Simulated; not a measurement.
Input file:

```yaml
crystal:
  periodic: [false, false, false]
  atoms:
    - {symbol: Ge, position_ang: [-0.010654, -0.003089, 1.035778]}
    - {symbol: O, position_ang: [-0.011487, -0.383808, -0.714985]}
    - {symbol: Si, position_ang: [0.036477, 0.172966, -2.321404]}
    - {symbol: H, position_ang: [-0.066300, 1.495385, 1.387148]}
basis:
  gaussian: {orbitals: cc-pVDZ}
magnetization: {spin_polarized: true, initial_magnetization: 3}
correlation: {method: mp2, electrons: valence}
accuracy: high
```

```sh
$ dft run in.yaml --threads 1 --pin off --events-out ev --progress --plain --max-ram 2393MiB
```

The program prints:

```
1315 factors; integrals over basis functions are off by at most 4.4e-9 eV
mean field evaluation 1: about -66383.1779 eV, gradient 2.2e1 eV
mean field evaluation 2: about -66383.1958 eV, gradient 2.2e1 eV
mean field evaluation 4: about -66385.8718 eV, gradient 3.1e0 eV
mean field evaluation 8: about -66386.0602 eV, gradient 2.6e-1 eV
mean field evaluation 16: about -66386.0627 eV, gradient 5.0e-6 eV
mean field evaluation 32: about -66386.0398 eV, gradient 1.2e0 eV
mean field evaluation 64: about -66386.0389 eV, gradient 6.3e-1 eV
mean field evaluation 96: about -66386.0626 eV, gradient 4.8e-2 eV
mean field -66386.06266411 eV, -2439.6428048167 hartree, gradient 3.9e-8 eV, S^2 3.774717; 9 other end points of the search recorded, 0 dependent functions left out
15 core orbitals not correlated: weight in the atoms' cores, before any rotation towards them, 1.000 or more for the frozen orbitals, at most 0.000 for the correlated occupied ones
reference -66386.06266411 eV, -2439.6428048167 hartree; 14, 11 occupied and 35, 38 virtual orbitals, 1315 factors
second order -8.77313766 eV of doubles, -0.00000000 eV of singles
Total energy: -66394.83580177 eV, -2439.9652116789 hartree
```

Ran on 1 thread of AMD EPYC 7R43, shared host: 11 s wall, 0.23 GiB peak host memory.
